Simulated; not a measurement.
Ideal-gas functions of C₃H₃FO (`FC1C=CO1`) at 800 K and 1 bar, from a frequency run at PBE0-D4/def2-TZVP.

Molar mass 74.05 g/mol, point group C1 (symmetry number 1), electronic degeneracy 1, moments of inertia 41.003, 94.301, 121.963 u Å². Harmonic wavenumbers (cm⁻¹, unscaled): 270, 422, 623, 704, 901, 919, 956, 971, 1059, 1124, 1221, 1233, 1332, 1390, 1643, 3105, 3241, 3317.

Use S(trans) = R[1.5 ln M + 2.5 ln T − 1.1517]; rotational temperatures θ = 24.2544 K / I; S(rot) = R[ln(√π/σ · √(T³/θAθBθC)) + 1.5]; for each mode x = 1.438777 ν̃/T, S = R[x/(eˣ − 1) − ln(1 − e⁻ˣ)] and H = RT x/(eˣ − 1); 1 cm⁻¹ = 0.0119627 kJ/mol; R = 8.31446 J/(mol·K).

Question: By hand: the entropy, in J/(mol·K).

Answer: Translation 183.1. Rotation: θ = 0.5915, 0.2572, 0.1989 K, giving 115.1. Vibration, mode by mode: 14.40, 10.80, 7.79, 6.89, 5.16, 5.02, 4.76, 4.66, 4.11, 3.75, 3.27, 3.21, 2.79, 2.57, 1.79, 0.21, 0.17, 0.15, in all 81.5. Electronic 0.0. Sum 379.7 J/(mol·K).

Question: By hand: H − E and G − E in kJ/mol, counted from the electronic energy.

Answer: Zero-point energy ½ × 24431 × 0.0119627 = 146.1; thermal vibration 39.2; translation, rotation and pV give 4 RT = 26.6. H − E = 211.9 kJ/mol, and G − E = 211.9 − 800 × 379.7/1000 = -91.9 kJ/mol.

Vibration gives 21 % of the entropy. The sum counts one conformer and one mirror image; others add a mixing term.

Wall-clock times of runs on this molecule (8 atoms): PBE0-D4/def2-TZVP relaxation, 34 s; PBE0-D4/def2-TZVP vibrational analysis, 2.1 min. They ran on 2 threads of Arm Neoverse V1. The hosts were shared, so the times are rough. The program was a development build.
